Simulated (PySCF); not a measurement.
## C4H6NO: g tensor and hyperfine couplings

Compound: C4H6NO (doublet state).
Atom-mapped SMILES: `[H]/[N:4]=[C:3]/[C@:2]1([CH3:1])[CH2:5][O:6]1` (hydrogens: H7, H8, H9 on C1; H10 on N4; H11, H12 on C5)

Structure used (GFN2-xTB), in Å, numbered top down from 1:
```
atom  x, y, z in Å
C1    -0.7009    1.1548   -0.0219
C2    -0.0724   -0.2254   -0.1060
C3     1.3847   -0.2872   -0.1317
N4     2.1819    0.5328    0.3396
C5    -0.7687   -1.3895    0.4819
O6    -0.7544   -1.1729   -0.8917
H7    -1.7848    1.0692   -0.0236
H8    -0.3672    1.6470    0.8880
H9    -0.3914    1.7509   -0.8773
H10    3.1803    0.3826    0.2611
H11   -1.7150   -1.2261    0.9856
H12   -0.1909   -2.2369    0.8348
```

The hyperfine couplings belong to this conformer and change with its torsions.

Level of theory: PySCF, UKS B3LYP, pcH-1 on C H N O, non-relativistic, mean-field spin-orbit, GIAO. Geometry: GFN2-xTB, one conformer, isolated molecule. A GFN2-xTB geometry isn't a minimum of the functional, and hyperfine couplings can be far from their values at a DFT geometry. No stability test was run, so a lower SCF solution isn't excluded.

| Item | Value |
| --- | --- |
| g1, g2, g3 | 1.99904, 2.00212, 2.00290 |
| g_iso | 2.00135 |
| Form of g | rhombic: the two nearest values differ by 20 % of g3 − g1 |
| ⟨S²⟩ | 0.7530 (exact 0.7500) |
| HOMO–LUMO gap, α and β orbitals | 4.99, 5.78 eV |
| Total energy | -285.91106 Eh |
| Basis functions | 210 |

Isotropic coupling and dipolar principal values T1 to T3, in MHz:

| atom | isotope | a_iso | T1 | T2 | T3 | Mulliken spin population |
| --- | --- | --- | --- | --- | --- | --- |
| C1 | 13C | 12.4 | -3.6 | -3.1 | 6.8 | 0.04 |
| C2 | 13C | 63.7 | -10.3 | -10.0 | 20.3 | 0.01 |
| C3 | 13C | 234.6 | -60.7 | -55.0 | 115.7 | 0.72 |
| N4 | 14N | 11.6 | -16.5 | -13.0 | 29.5 | 0.17 |
| C5 | 13C | 0.0 | -1.5 | -0.2 | 1.7 | 0.00 |
| O6 | 17O | -4.2 | -2.8 | 1.2 | 1.6 | 0.00 |
| H7 | 1H | 10.4 | -3.1 | -0.7 | 3.8 | 0.00 |
| H8 | 1H | -3.0 | -3.8 | -1.0 | 4.8 | 0.00 |
| H9 | 1H | -1.8 | -3.2 | -1.6 | 4.8 | 0.00 |
| H10 | 1H | 145.7 | -16.8 | -9.5 | 26.3 | 0.04 |
| H11 | 1H | -0.5 | -2.0 | -1.2 | 3.2 | 0.00 |
| H12 | 1H | -0.7 | -3.7 | -2.7 | 6.4 | 0.00 |

Largest spin populations (Mulliken): C3 (+0.72) and N4 (+0.17).

Under fast tumbling the dipolar parts average out, and these isotropic splittings remain: 1 × 1H (H10, I = 1/2, 2 lines) with 5.20 mT, 1 × 14N (N4, I = 1, 3 lines) with 0.41 mT and 3 × 1H (H7/H8/H9, I = 1/2, 4 lines) with 0.07 mT.

Means are taken over nuclei equivalent by connectivity, which assumes that they swap fast. The three 1H nuclei of mean +1.9 MHz run from -3.0 to 10.4 MHz in the frozen geometry.

The 13C coupling of C3 (234.6 MHz) shows only in satellite lines or after enrichment, since that isotope makes up about 1.07 % of natural carbon.

The PySCF run behind this (12 atoms in its input) took 29 s (wall time) on one thread of Arm Neoverse V2, with a peak memory of 0.75 GiB. The host was shared, so the time is rough.
